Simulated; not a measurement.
Input:

Input:
```yaml
crystal:
  periodic: [false, false, false]
  atoms:
    - {symbol: C, position_ang: [0.13152232, 0.38672480, 0.01599482]}
    - {symbol: C, position_ang: [1.26715633, -0.26934746, -0.00652910]}
    - {symbol: F, position_ang: [-1.14692546, -0.29258346, -0.01565564]}
    - {symbol: H, position_ang: [-0.14655768, 1.44553984, 0.05762139]}
    - {symbol: H, position_ang: [2.07681501, 0.48344726, 0.02648506]}
basis:
  gaussian:
    orbitals: def2-TZVP
hamiltonian:
  xc: {name: PBE0}
total_charge: -1
```

**Question.** What final total energy does it print?

**Answer.** -177.05829 Eh (PBE0/def2-TZVP). The basis has 105 functions.
